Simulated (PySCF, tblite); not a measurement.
# C4H8O: protonation, part 3 of 3

tblite 0.8.0 and PySCF 2.14.0. Atoms count from 0. The steps go on from the part before.

### 23 Single point (C₄H₈O): M06-2X/def2-TZVP in dimethylsulfoxide

Geometry: PBE0-D3(BJ)/def2-SVP.

The job: settings as JSON, then the geometry in Å.

```
{"job": {"kind": "sp", "xc": "M06-2X", "basis": "def2-TZVP", "grid": 3, "solvent": "dimethylsulfoxide"}, "charge": 0, "multiplicity": 1}
C      2.217503    -0.230812    -0.146684
C      1.443670     0.564468     0.601819
O      0.105518     0.639227     0.624718
C     -0.614870    -0.213485    -0.235108
C     -2.087939     0.043357    -0.038198
H      1.825147    -0.951269    -0.865623
H      3.300007    -0.161359    -0.037626
H      1.874860     1.275740     1.313348
H     -0.313803    -0.023855    -1.282933
H     -0.360512    -1.266863    -0.011003
H     -2.680910    -0.606675    -0.697883
H     -2.381467    -0.156310     1.002731
H     -2.333637     1.090251    -0.268866
```

The program printed:

```text
final grid: 149024 points
cycle   1  E = -232.4180879866  dE = -4.270e-04  |g| = 1.383e-02  |ddm| = 1.252e-01
cycle   2  E = -232.4181034001  dE = -1.541e-05  |g| = 1.502e-02  |ddm| = 3.003e-02
cycle   3  E = -232.4181439473  dE = -4.055e-05  |g| = 2.149e-03  |ddm| = 9.668e-03
cycle   4  E = -232.4181450952  dE = -1.148e-06  |g| = 9.890e-04  |ddm| = 3.328e-03
cycle   5  E = -232.4181453884  dE = -2.933e-07  |g| = 1.765e-04  |ddm| = 1.761e-03
cycle   6  E = -232.4181453996  dE = -1.118e-08  |g| = 4.653e-05  |ddm| = 2.961e-04
cycle   7  E = -232.4181454002  dE = -5.731e-10  |g| = 2.095e-05  |ddm| = 5.658e-05
converged SCF energy = -232.4181454002
```

It took 13 s on 1 thread of AMD EPYC 7R13, shared host; peak memory 0.73 GiB.

### 24 Single point (C₄H₉O+, C/C=[O+]\CC): M06-2X/def2-TZVP in dimethylsulfoxide

Geometry: PBE0-D3(BJ)/def2-SVP.

The job: settings as JSON, then the geometry in Å.

```
{"job": {"kind": "sp", "xc": "M06-2X", "basis": "def2-TZVP", "grid": 3, "solvent": "dimethylsulfoxide"}, "charge": 1, "multiplicity": 1}
C      2.291203     0.039664    -0.384604
C      1.371932     0.764323     0.480426
O      0.133843     0.640087     0.547355
C     -0.675060    -0.300562    -0.272827
C     -2.110648    -0.116013     0.108938
H      1.833641    -0.700238    -1.049551
H      3.052961    -0.435409     0.262768
H      1.763606     1.523359     1.178000
H     -0.468112    -0.044226    -1.322018
H     -0.291107    -1.306099    -0.047262
H     -2.716985    -0.808190    -0.493640
H     -2.278967    -0.349934     1.168994
H     -2.453847     0.906622    -0.099087
H      2.863383     0.787253    -0.966625
```

The program printed:

```text
final grid: 158832 points
cycle   1  E = -232.8399774416  dE = -1.088e-03  |g| = 2.063e-02  |ddm| = 1.786e-01
cycle   2  E = -232.8400156402  dE = -3.820e-05  |g| = 2.097e-02  |ddm| = 3.355e-02
cycle   3  E = -232.8400971578  dE = -8.152e-05  |g| = 4.625e-03  |ddm| = 1.099e-02
cycle   4  E = -232.8401012117  dE = -4.054e-06  |g| = 1.425e-03  |ddm| = 4.036e-03
cycle   5  E = -232.8401019382  dE = -7.265e-07  |g| = 3.315e-04  |ddm| = 2.089e-03
cycle   6  E = -232.8401019678  dE = -2.959e-08  |g| = 1.180e-04  |ddm| = 3.273e-04
cycle   7  E = -232.8401019716  dE = -3.870e-09  |g| = 3.788e-05  |ddm| = 1.062e-04
converged SCF energy = -232.8401019716
```

Wall time 14 s (1 thread of AMD EPYC 7R13, shared host); peak memory 0.75 GiB.

### 25 Single point (C4H9O+, C=C[OH+]CC): M06-2X/def2-TZVP

Geometry: PBE0-D3(BJ)/def2-SVP.

The job: settings as JSON, then the geometry in Å.

```
{"job": {"kind": "sp", "xc": "M06-2X", "basis": "def2-TZVP", "grid": 3}, "charge": 1, "multiplicity": 1}
C      2.303999    -0.236091    -0.138801
C      1.591282     0.502046     0.688570
O      0.157868     0.544994     0.641856
C     -0.659696    -0.285674    -0.298576
C     -2.104897     0.016791    -0.052413
H      1.890940    -0.899486    -0.900214
H      3.391416    -0.171137    -0.058967
H      1.951153     1.191739     1.453274
H     -0.309424     0.031154    -1.288701
H     -0.381885    -1.331214    -0.103793
H     -2.697396    -0.582334    -0.760286
H     -2.427588    -0.277098     0.958890
H     -2.340357     1.075097    -0.232198
H     -0.251885     0.633561     1.522998
```

The program printed:

```text
coarse grid: 48152 points
cycle   1  E = -232.6627003360  dE =  9.513e-01  |g| = 4.261e-01  |ddm| = 2.431e+00
cycle   2  E = -232.6756465276  dE = -1.295e-02  |g| = 3.953e-01  |ddm| = 6.835e-01
cycle   3  E = -232.7120946520  dE = -3.645e-02  |g| = 8.508e-02  |ddm| = 2.769e-01
cycle   4  E = -232.7136119175  dE = -1.517e-03  |g| = 3.421e-02  |ddm| = 6.375e-02
cycle   5  E = -232.7138376669  dE = -2.257e-04  |g| = 7.443e-03  |ddm| = 2.055e-02
cycle   6  E = -232.7138477980  dE = -1.013e-05  |g| = 2.464e-03  |ddm| = 5.160e-03
cycle   7  E = -232.7138489832  dE = -1.185e-06  |g| = 8.057e-04  |ddm| = 1.696e-03
final grid: 158832 points
cycle   8  E = -232.7147697745  dE = -7.382e-06  |g| = 1.900e-03  |ddm| = 1.019e-02
cycle   9  E = -232.7147697383  dE =  3.613e-08  |g| = 2.142e-03  |ddm| = 1.845e-03
cycle  10  E = -232.7147704911  dE = -7.528e-07  |g| = 1.286e-04  |ddm| = 8.977e-04
cycle  11  E = -232.7147704945  dE = -3.361e-09  |g| = 9.730e-05  |ddm| = 1.712e-04
converged SCF energy = -232.7147704945
```

It took 14 s on 1 thread of AMD EPYC 7R13, shared host; peak memory 0.69 GiB.

### 26 Single point (C₄H₉O+, C=C[OH+]CC): M06-2X/def2-TZVP in dimethylsulfoxide

Geometry: PBE0-D3(BJ)/def2-SVP.

The job, as its differences from that of step 25:

```diff
@@ -1,2 +1,2 @@
-{"job": {"kind": "sp", "xc": "M06-2X", "basis": "def2-TZVP", "grid": 3}, "charge": 1, "multiplicity": 1}
+{"job": {"kind": "sp", "xc": "M06-2X", "basis": "def2-TZVP", "grid": 3, "solvent": "dimethylsulfoxide"}, "charge": 1, "multiplicity": 1}
 C      2.303999    -0.236091    -0.138801
```

The program printed:

```text
final grid: 158832 points
cycle   1  E = -232.8121560741  dE = -1.658e-03  |g| = 2.919e-02  |ddm| = 2.449e-01
cycle   2  E = -232.8121718387  dE = -1.576e-05  |g| = 3.106e-02  |ddm| = 5.149e-02
cycle   3  E = -232.8123911432  dE = -2.193e-04  |g| = 4.216e-03  |ddm| = 1.837e-02
cycle   4  E = -232.8123951941  dE = -4.051e-06  |g| = 1.503e-03  |ddm| = 4.895e-03
cycle   5  E = -232.8123958111  dE = -6.170e-07  |g| = 5.605e-04  |ddm| = 2.109e-03
cycle   6  E = -232.8123958805  dE = -6.940e-08  |g| = 1.413e-04  |ddm| = 4.766e-04
cycle   7  E = -232.8123958849  dE = -4.438e-09  |g| = 4.535e-05  |ddm| = 1.239e-04
converged SCF energy = -232.8123958849
```

Run time: 15 s. Hardware: 1 thread of AMD EPYC 7R13, shared host; peak memory 0.76 GiB.

### 27 Protonation: M06-2X/def2-TZVP

This step combines the energies above: geometries from PBE0-D3(BJ)/def2-SVP, zero-point and thermal terms from PBE0-D3(BJ)/def2-SVP.

The job: settings as JSON, then the geometry in Å.

```
{"job": {"kind": "pa", "geom": {"xc": "PBE0", "basis": "def2-SVP", "d3": "d3bj", "grid": 1}, "hess": 1, "level": {"xc": "M06-2X", "basis": "def2-TZVP", "grid": 3, "solvents": ["dimethylsulfoxide"]}}, "charge": 0, "multiplicity": 1}
C      2.217503    -0.230812    -0.146684
C      1.443670     0.564468     0.601819
O      0.105518     0.639227     0.624718
C     -0.614870    -0.213485    -0.235108
C     -2.087939     0.043357    -0.038198
H      1.825147    -0.951269    -0.865623
H      3.300007    -0.161359    -0.037626
H      1.874860     1.275740     1.313348
H     -0.313803    -0.023855    -1.282933
H     -0.360512    -1.266863    -0.011003
H     -2.680910    -0.606675    -0.697883
H     -2.381467    -0.156310     1.002731
H     -2.333637     1.090251    -0.268866
```

Output (the driver's rows laid out field by field):

```text
protonation site by site, M06-2X/def2-TZVP // PBE0-D3(BJ)/def2-SVP

row 1
  formula                 C4H9O
  charge                  1
  multiplicity            1
  smiles                  C/C=[O+]\CC
  kept                    yes
  pieces                  1
  point_group             Cs
  atom                    0
  element                 C
  electronic              878.28
  enthalpy                853.55
  free_energy             825.59
  solution                dimethylsulfoxide 1055.15
  share_gas               1.0
  share_solution          dimethylsulfoxide 1.0

row 2
  formula                 C4H9O
  charge                  1
  multiplicity            1
  smiles                  C=C[OH+]CC
  kept                    yes
  pieces                  1
  point_group             C1
  atom                    2
  element                 O
  electronic              792.08
  enthalpy                766.16
  free_energy             737.55
  solution                dimethylsulfoxide 980.57
  share_gas               3.768e-16
  share_solution          dimethylsulfoxide 8.593e-14
```

Run time: 83 s. Hardware: 1 thread of AMD EPYC 7R13, shared host; peak memory 0.76 GiB.

Energy given off on adding a proton (kJ/mol, gas phase, 298 K for the thermal columns):

```csv
site,product,electronic,enthalpy,free energy
C0,C/C=[O+]\CC,878.3,853.5,825.6
O2,C=C[OH+]CC,792.1,766.2,737.5
```

Free energies in a continuum (kJ/mol, same sign; the bare proton is left unsolvated, so these are no solution acidities or basicities): dimethylsulfoxide: C0 1055.2, O2 980.6.

### 28 Outcome

The summary covers parts 1 to 3.

```
                                          quantity                  value
         strongest single infrared mode (GFN2-xTB)  1708 cm⁻¹, 203 km/mol
                      zero-point energy (GFN2-xTB)          69.4 kcal/mol
                                       point group                     Cs
              rotational constants (main isotopes)  16.65, 2.82, 2.48 GHz
proton affinity (−ΔH), C0 (wB97X-D3(BJ)/def2-TZVP)           880.5 kJ/mol
proton affinity (−ΔH), O2 (wB97X-D3(BJ)/def2-TZVP)           780.6 kJ/mol
      proton affinity (−ΔH), C0 (M06-2X/def2-TZVP)           853.5 kJ/mol
      proton affinity (−ΔH), O2 (M06-2X/def2-TZVP)           766.2 kJ/mol
```

What this shows: All 33 modes are real, so the xTB geometry is a minimum. The strongest single mode, at 1708 cm⁻¹, moves mainly C1 and C0. GFN2-xTB is a fitted tight-binding method: band positions and strengths are rough. Its intensities can rank the bands wrongly. Relaxing lowered the energy by 0.038 eV in 3 steps; the close pair that moved most is C0–H6, from 1.073 to 1.090 Å (PBE0/def2-SVP). At wB97X-D3(BJ)/def2-TZVP the proton affinity (−ΔH) runs from 780.6 kJ/mol (O2) to 880.5 kJ/mol (C0). At M06-2X/def2-TZVP the proton affinity (−ΔH) runs from 766.2 kJ/mol (O2) to 853.5 kJ/mol (C0).
